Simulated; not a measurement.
Rock-salt MgSe

Method: HSE06 (PAW).

Run with plane-wave cutoff 500 eV, 8×8×8 k mesh, gaussian smearing 0.02 eV, scalar-relativistic PAW data made under PBE.

Cell (relaxed at this level):

```xyz
2
Lattice="0.0000 2.7326 2.7326 2.7326 0.0000 2.7326 2.7326 2.7326 0.0000" Properties=species:S:1:pos:R:3 pbc="T T T"
Mg     0.0000     0.0000     0.0000
Se     2.7326     2.7326     2.7326
```

```yaml
band_gap: 2.66 eV (on the SCF k mesh)
```

Spin–orbit coupling is not included.

Computed values are for the static lattice.

Cost on a shared machine: around 4 core-minutes (rough).
